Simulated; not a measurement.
A run for the program: R-CCSD(T)/aug-cc-pVDZ on CH3NO (SMILES NC=O).

Input:
```yaml
crystal:
  periodic: [false, false, false]
  atoms:
    - {symbol: N, position_ang: [-1.09438581, -0.41701169, 0.19488816]}
    - {symbol: C, position_ang: [0.17476864, -0.31409176, -0.25772230]}
    - {symbol: O, position_ang: [1.15684880, -0.19003412, 0.44470138]}
    - {symbol: H, position_ang: [-1.26773666, -0.38533571, 1.19083245]}
    - {symbol: H, position_ang: [-1.86450114, -0.51025516, -0.44307836]}
    - {symbol: H, position_ang: [0.24062549, -0.35618308, -1.36008606]}
basis:
  gaussian:
    orbitals: aug-cc-pVDZ
magnetization: {spin_polarized: false}
correlation: {method: ccsd_t, electrons: outside_noble_gas}
scf: {lower_state_search: off}
```

Q: Give the final energy of this run.

A: -169.5090 hartree (reference determinant -168.9636, T1 diagnostic 0.017).

Q: How many basis functions does it have, and what does it roughly cost on one machine?

A: 96 functions; about 6 core-seconds (a rough figure).
